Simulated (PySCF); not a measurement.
Order these species by their calculated properties.

All species are isolated and taken at one optimised geometry (atoms past krypton carry core potentials, spin–orbit coupling is left out); the electronic structure was computed with PySCF and density fitting.

The conformers computed, where there is a choice (atom-mapped SMILES and torsion angles):
- `[CH2:1]=[CH:2][OH:3]`: H–O3–C2–C1 180°
- `[OH:1][PH2:2]`: H–O1–P2–H -129°, H–O1–P2–H 137°
- `[CH2:1]=[CH:2][AlH2-:3][O+:4]([CH3:5])[CH3:6]`: C1–C2–Al3–O4 -105°, C2–Al3–O4–C5 52°
- `[CH3:1][CH:2]([CH3:3])[CH2:4][PH:5][CH2:6][PH2:7]`: C1–C2–C4–P5 173°, C2–C4–P5–C6 -178°, C4–P5–C6–P7 -167°, H–P7–C6–P5 51°, H–P7–C6–P5 -43°

The conformers of `[AlH3-][O+]1CCCC1` aren't listed.

(1) Rank by smallest rotational constant, lowest first (PBE0-D3(BJ)/def2-TZVP).
A. `CC=O` (C2H4O)
B. `C=CO` (C2H4O)
C. `ClCl` (Cl2)
D. `O=[PH3]` (H3OP)
E. `OP` (H3OP)

(2) Give the two extremes of that set in cm⁻¹.

(3) Rank by lowest singlet excitation, highest first (TDDFT wB97X-D/def2-SVPD at PBE0-D3(BJ)/def2-SVP geometries).
A. `CC(C)CPCP`
B. `[AlH3-][O+]1CCCC1`
C. `[H][In]([Cl])[Cl]`
D. `C=[CH][AlH2-][O+](C)C`

(4) Rank by dipole moment, highest first (CAM-B3LYP/aug-cc-pVTZ at PBE0-D3(BJ)/def2-TZVP geometries).
A. `ClCl` (Cl2)
B. `CC=O` (C2H4O)
C. `O=[PH3]` (H3OP)
D. `OP` (H3OP)

(5) By how much do the two ends of that ranking differ?

(6) Rank by vertical ionisation energy, lowest first (ΔSCF wB97X-D/def2-SVPD at PBE0-D3(BJ)/def2-SVP geometries).
A. `[AlH3-][O+]1CCCC1`
B. `[Cl][InH][Cl]`
C. `C(C)(CPCP)C`
D. `C=[CH][AlH2-][O+](C)C`

(7) Rank by static isotropic polarisability, lowest first (wB97X-D/def2-SVPD at PBE0-D3(BJ)/def2-SVP geometries).
A. `CC(CPCP)C`
B. `[AlH3-][O+]1CCCC1`
C. `C[O+]([AlH2-][CH]=C)C`
D. `[H][In]([Cl])[Cl]`

Results:

(1) C (7.353 GHz), B (9.055 GHz), A (9.193 GHz), E (14.523 GHz), D (17.400 GHz).

(2) `ClCl` (Cl2): 0.2453 cm⁻¹; `O=[PH3]`: 0.5804 cm⁻¹.

(3) B (6.60 eV), A (6.19 eV), C (5.86 eV), D (5.75 eV).

(4) C (3.81 D), B (2.94 D), D (0.70 D), A (0.00 D).

(5) By 3.81 D, between `O=[PH3]` and `ClCl` (Cl2).

(6) C (8.86 eV), D (9.36 eV), A (9.57 eV), B (11.40 eV).

(7) D (62.9 au), B (82.6 au), C (85.9 au), A (117.0 au).

Wall times: TDDFT CAM-B3LYP/aug-cc-pVTZ (4 runs, 2 to 7 atoms), 3.2 to 24 s each; PBE0-D3(BJ)/def2-TZVP geometry optimisation (5 runs, 2 to 7 atoms), 4.5 to 28 s each; TDDFT wB97X-D/def2-SVPD (4 runs, 4 to 21 atoms), 22 s to 5.2 min each. They ran on one thread of various AMD EPYC, Arm Neoverse and Intel Xeon processors (where recorded). The times give a sense of scale, and aren't a controlled comparison. Some hosts were shared, so the times are rough.
